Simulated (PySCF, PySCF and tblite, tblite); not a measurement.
# C₄H₆N₂: a path driven as rotation about a bond, and NMR exchange, part 2 of 2

PySCF and tblite. Atoms count from 0. The steps go on from the part before.

### 8 Shieldings, saddle of leg 1: B3LYP/pcSseg-1

What the job is given:

```
{"job": {"kind": "nmr", "xc": "B3LYP", "basis": "pcSseg-1", "pop": false}, "charge": 0, "multiplicity": 1}
C     -1.835030    -0.828954    -0.510716
N     -0.678423    -0.181852    -0.100206
C      0.367197     0.379186     0.247394
C      1.776605    -0.012544    -0.134438
C      0.301209     1.566743     1.134183
N      0.207665     2.489996     1.829070
H     -1.718284    -1.428759    -1.436202
H     -2.132108    -1.532693     0.286914
H     -2.692390    -0.140246    -0.641921
H      2.369820    -0.237754     0.766399
H      2.279767     0.819971    -0.651461
H      1.753972    -0.893094    -0.789015
```

The program printed:

```text
coarse grid: 10192 points
cycle   1  E = -265.3251192571  dE =  7.208e-01  |g| = 5.413e-01  |ddm| = 3.160e+00
cycle   2  E = -265.0935658582  dE =  2.316e-01  |g| = 1.178e+00  |ddm| = 1.333e+00
cycle   3  E = -265.3875170579  dE = -2.940e-01  |g| = 1.656e-01  |ddm| = 9.421e-01
cycle   4  E = -265.3932637721  dE = -5.747e-03  |g| = 5.931e-02  |ddm| = 1.497e-01
cycle   5  E = -265.3938085414  dE = -5.448e-04  |g| = 3.418e-02  |ddm| = 6.974e-02
cycle   6  E = -265.3940697444  dE = -2.612e-04  |g| = 5.025e-03  |ddm| = 3.184e-02
cycle   7  E = -265.3940754852  dE = -5.741e-06  |g| = 9.646e-04  |ddm| = 4.686e-03
final grid: 99048 points
cycle   8  E = -265.4408169670  dE = -1.925e-05  |g| = 4.679e-03  |ddm| = 1.524e-02
cycle   9  E = -265.4408151040  dE =  1.863e-06  |g| = 5.468e-03  |ddm| = 8.044e-03
cycle  10  E = -265.4408221972  dE = -7.093e-06  |g| = 9.806e-04  |ddm| = 4.439e-03
cycle  11  E = -265.4408223922  dE = -1.950e-07  |g| = 2.654e-04  |ddm| = 7.701e-04
cycle  12  E = -265.4408224057  dE = -1.352e-08  |g| = 1.007e-04  |ddm| = 2.588e-04
cycle  13  E = -265.4408224075  dE = -1.779e-09  |g| = 4.811e-05  |ddm| = 1.068e-04
cycle  14  E = -265.4408224080  dE = -4.817e-10  |g| = 9.787e-06  |ddm| = 4.601e-05
converged SCF energy = -265.4408224080

GIAO shielding tensors (ppm)
atom      isotropic    diamagn.    paramagn.     s11        s22        s33       span
  0 C      142.741     243.362    -100.622    131.242    134.218    162.762     31.520
  1 N     -200.029     333.625    -533.653   -826.077   -128.200    354.191   1180.268
  2 C       57.910     253.077    -195.167    -24.222     87.831    110.121    134.343
  3 C      145.326     248.003    -102.677    124.120    126.018    185.840     61.720
  4 C       65.006     261.579    -196.573    -56.862    -36.770    288.650    345.513
  5 N      -19.135     341.031    -360.166   -177.631   -164.208    284.432    462.063
  6 H       26.391      28.146      -1.755     21.996     26.062     31.115      9.119
  7 H       26.498      27.720      -1.221     23.984     25.476     30.036      6.052
  8 H       26.356      27.597      -1.240     22.288     26.070     30.711      8.423
  9 H       29.105      28.241       0.864     26.940     28.221     32.154      5.213
 10 H       29.114      28.199       0.915     26.924     28.214     32.203      5.278
 11 H       29.941      29.947      -0.005     26.870     28.516     34.438      7.569
```

It took 8.8 s on 1 thread of Arm Neoverse V1, shared host; peak memory 0.63 GiB.

In short: HOMO -6.28 eV, LUMO -1.60 eV; dipole 4.20 D.

### 9 Shieldings, end: B3LYP/pcSseg-1

What the job is given:

```
{"job": {"kind": "nmr", "xc": "B3LYP", "basis": "pcSseg-1", "pop": false}, "charge": 0, "multiplicity": 1}
C     -1.466426    -0.945660    -0.389082
N     -1.076615     0.194294     0.382512
C      0.133775     0.582021     0.406251
C      1.320104    -0.018330    -0.309616
C      0.416004     1.750415     1.221209
N      0.687469     2.678575     1.858936
H     -0.656172    -1.484446    -0.909925
H     -1.993972    -1.652428     0.271670
H     -2.211030    -0.624206    -1.135898
H      1.474119    -1.063047     0.000772
H      2.235832     0.543866    -0.090787
H      1.161521    -0.009976    -1.398822
```

The program printed:

```text
coarse grid: 10192 points
cycle   1  E = -265.3618254654  dE =  6.523e-01  |g| = 5.279e-01  |ddm| = 3.160e+00
cycle   2  E = -265.1363286961  dE =  2.255e-01  |g| = 1.157e+00  |ddm| = 1.466e+00
cycle   3  E = -265.4237377882  dE = -2.874e-01  |g| = 1.549e-01  |ddm| = 9.635e-01
cycle   4  E = -265.4284276989  dE = -4.690e-03  |g| = 6.725e-02  |ddm| = 1.533e-01
cycle   5  E = -265.4292056384  dE = -7.779e-04  |g| = 3.358e-02  |ddm| = 6.843e-02
cycle   6  E = -265.4294562280  dE = -2.506e-04  |g| = 5.425e-03  |ddm| = 2.942e-02
cycle   7  E = -265.4294627594  dE = -6.531e-06  |g| = 1.002e-03  |ddm| = 6.399e-03
final grid: 99048 points
cycle   8  E = -265.4758667745  dE = -2.476e-05  |g| = 5.001e-03  |ddm| = 2.264e-02
cycle   9  E = -265.4758647106  dE =  2.064e-06  |g| = 5.786e-03  |ddm| = 7.825e-03
cycle  10  E = -265.4758729193  dE = -8.209e-06  |g| = 5.011e-04  |ddm| = 4.204e-03
cycle  11  E = -265.4758729578  dE = -3.851e-08  |g| = 3.376e-04  |ddm| = 6.694e-04
cycle  12  E = -265.4758729818  dE = -2.395e-08  |g| = 6.904e-05  |ddm| = 2.983e-04
cycle  13  E = -265.4758729826  dE = -8.049e-10  |g| = 3.962e-05  |ddm| = 8.783e-05
cycle  14  E = -265.4758729829  dE = -3.137e-10  |g| = 1.232e-05  |ddm| = 3.382e-05
converged SCF energy = -265.4758729829

GIAO shielding tensors (ppm)
atom      isotropic    diamagn.    paramagn.     s11        s22        s33       span
  0 C      135.928     246.963    -111.035    111.535    131.372    164.877     53.342
  1 N     -165.876     327.228    -493.103   -600.604   -170.546    273.523    874.127
  2 C       29.840     253.593    -223.753    -91.965     72.540    108.944    200.909
  3 C      160.112     249.371     -89.259    143.178    159.674    177.483     34.305
  4 C       58.314     259.842    -201.528    -63.815    -49.930    288.688    352.503
  5 N      -42.777     340.717    -383.494   -207.487   -178.078    257.234    464.721
  6 H       28.088      31.161      -3.073     24.399     29.080     30.785      6.386
  7 H       27.661      28.325      -0.665     24.957     26.124     31.902      6.944
  8 H       27.747      28.402      -0.655     25.186     26.012     32.044      6.859
  9 H       29.360      29.724      -0.364     25.643     28.229     34.208      8.565
 10 H       29.390      28.886       0.503     26.153     29.107     32.908      6.755
 11 H       29.422      29.747      -0.325     25.728     28.240     34.298      8.571
```

Wall time 9.1 s (1 thread of Arm Neoverse V1, shared host); peak memory 0.63 GiB.

Key values: HOMO -7.75 eV, LUMO -1.92 eV; dipole 5.10 D.

### 10 The path in numbers

What the job is given:

```
{"job": {"smiles": "CN=C(C)C#N", "charge": 0, "mult": 1, "motion": "rotation", "what": "imine", "atoms": [2, 1], "drives": [{"terms": [["t", [3, 2, 1, 0], 0.5], ["t", [4, 2, 1, 0], 0.5]], "by": 180, "n": 12}], "study": "path", "level": {"kind": "nmr", "xc": "B3LYP", "basis": "pcSseg-1"}, "fields": [60, 360, 600], "first": 5, "seed": 218, "refine": {"xc": "PBE0", "basis": "def2-SVP"}, "kind": "path"}, "charge": 0, "multiplicity": 1}
C     -1.788569    -0.668485    -0.343130
N     -0.368080    -0.768936    -0.409743
C      0.403673     0.121221     0.047075
C      1.887917    -0.039360    -0.049979
C     -0.027176     1.333371     0.683787
N     -0.377228     2.299312     1.192826
H     -2.172037    -0.736095    -1.362664
H     -2.155425    -1.541230     0.199929
H     -2.163409     0.245804     0.132218
H      2.330906    -0.025566     0.945432
H      2.317016     0.784905    -0.619006
H      2.115285    -0.981507    -0.540139
```

The program printed:

```text
stationary points (kcal/mol above the start)
  n  kind          group   xTB      DFT    lowest mode
  0  minimum      Cs       0.00     0.00     125.4
  1  saddle       C1      20.29    26.17    -407.7
  2  minimum      Cs       1.62     3.46      57.0

GFN2-xTB energies: T/K, barrier G, reaction G (kcal/mol), k forward, k back (1/s)
 150.00    18.83     1.46   2.26e-15   3.04e-13
 200.00    18.80     1.45   2.41e-08   9.26e-07
 250.00    18.77     1.45   0.000404     0.0075
 298.15    18.77     1.46      0.218       2.57
 350.00    18.78     1.48       27.5        232
 400.00    18.80     1.51        894   5.97e+03
 500.00    18.88     1.58   1.16e+05    5.7e+05

PBE0-D3(BJ)/def2-SVP energies: T/K, barrier G, reaction G (kcal/mol), k forward, k back (1/s)
 150.00    23.16     3.11   1.13e-21   3.82e-17
 200.00    23.12     3.10   4.53e-13    1.1e-09
 250.00    23.10     3.10   6.68e-08   3.42e-05
 298.15    23.09     3.11   0.000147      0.028
 350.00    23.10     3.13     0.0548       4.94
 400.00    23.12     3.16       3.87        206
 500.00    23.21     3.23    1.5e+03   3.85e+04

B3LYP/pcSseg-1 + D3(BJ) energies: T/K, barrier G, reaction G (kcal/mol), k forward, k back (1/s)
 150.00    24.72     3.30   6.09e-24   3.89e-19
 200.00    24.68     3.29   9.01e-15   3.52e-11
 250.00    24.66     3.29   2.91e-09   2.19e-06
 298.15    24.65     3.30   1.06e-05    0.00279
 350.00    24.66     3.32    0.00585      0.693
 400.00    24.68     3.35      0.546       36.8
 500.00    24.76     3.42        312   9.73e+03
```

Barriers by level (kcal/mol; entropies in cal/(mol K)). Zero-point and thermal terms come from xTB in every row. ΔG‡ leaves symmetry out; the rate counts equivalent paths (a factor of 2); effective ΔG‡, where given, is the barrier that would give that rate by Eyring's equation alone:

```
                  level    ΔE‡  with zero-point    ΔH‡  ΔS‡  ΔG‡ (298 K)  ΔE of reaction  k at 298 K (1/s)  effective ΔG‡
               GFN2-xTB  20.29            19.01  19.04  0.9        18.77            1.62              0.22          18.36
   PBE0-D3(BJ)/def2-SVP  24.61            23.33  23.36  0.9        23.09            3.27           0.00015          22.68
B3LYP/pcSseg-1 + D3(BJ)  26.17            24.89  24.92  0.9        24.65            3.46           1.1e-05          24.24
```

Sites that the driver pairs across this motion, and where their lines would merge (no couplings; faster rotations or exchange between molecules can average them sooner):

```
nucleus                          sites: shielding (ppm)  proton frequency (MHz)  spread (Hz)  coalescence (K)  lines at 298 K
    13C                      C3: 150.3; C3 (end): 160.1                     600         1483        not given               –
    15N                      N5: -64.1; N5 (end): -42.8                     600         1296        not given               –
    13C                        C4: 66.4; C4 (end): 58.3                     600         1218        not given               –
    13C                      C0: 130.3; C0 (end): 135.9                     600          849        not given               –
    13C                        C2: 33.4; C2 (end): 29.8                     600          531        not given               –
    15N                    N1: -157.9; N1 (end): -165.9                     600          486        not given               –
     1H  H9, H10, H11: 29.15; H9, H10, H11 (end): 29.39                     600          146        not given               –
     1H      H6, H7, H8: 27.62; H6, H7, H8 (end): 27.83                     600          130        not given               –
```

A dash: the driver gave no coalescence for this row (it judged the minor form too scarce).

Rows that set an atom against itself at the end compare its shielding in the two forms.

### 11 What came out

The summary covers parts 1 to 2.

```
                               quantity                               value
      barrier (B3LYP/pcSseg-1 + D3(BJ))  ΔE‡ 26.2, ΔG‡(298 K) 24.6 kcal/mol
                     barrier (GFN2-xTB)                   ΔE‡ 20.3 kcal/mol
                          rate at 298 K                         1.1e-05 s⁻¹
                        end of the path         3.5 kcal/mol from the start
stages that failed or stayed incomplete                                   1
```

The saddle has a nearly straight angle, C0–N1–C2 (179°), which it lacks at the start: the motion passes through an in-plane inversion or a T-shaped form rather than a plain rotation or pyramidal inversion. The barrier is 26.2 kcal/mol at the DFT level (xTB: 20.3); with thermal terms and the count of paths the DFT value gives a rate of 1.1e-05 s⁻¹ at 298 K. An error of 1.4 kcal/mol changes that rate tenfold.
